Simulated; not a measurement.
Molecule: NH, net charge 0, singlet state (an excited state: the ground state is the triplet). The reference is closed-shell restricted Hartree-Fock with both π electrons in one orbital, although this singlet needs two determinants; a broken-symmetry UHF solution lies lower. 
Coordinates optimised at B3LYP-D3(BJ)/def2-TZVP:
SMILES: [NH]
```xyz
2

N      0.0000     0.0000    -0.1300
H      0.0000     0.0000     0.9099
```

Basis-set convergence of Hartree-Fock and CCSD(T) correlation energies (hartree) with the program. Cores are frozen in MP2, double hybrids, RPA and coupled cluster. Open shells: UHF or UKS. Spin-orbit coupling is left out. Non-relativistic.

```tsv
basis	functions	E(HF)	E(corr, CCSD(T))
def2-SVP	19	-54.80496	-0.15755
def2-TZVPP	45	-54.87700	-0.19464
def2-QZVPP	87	-54.87973	-0.20602
```

Q: Extrapolate the correlation energy of the two largest sets (X = 3 and 4) as X^-3.

A: E(corr) = (64·(-0.20602) - 27·(-0.19464))/37 = -0.2143 Eh, an estimate of the basis-set limit. The largest set recovers 96.1 % of it.
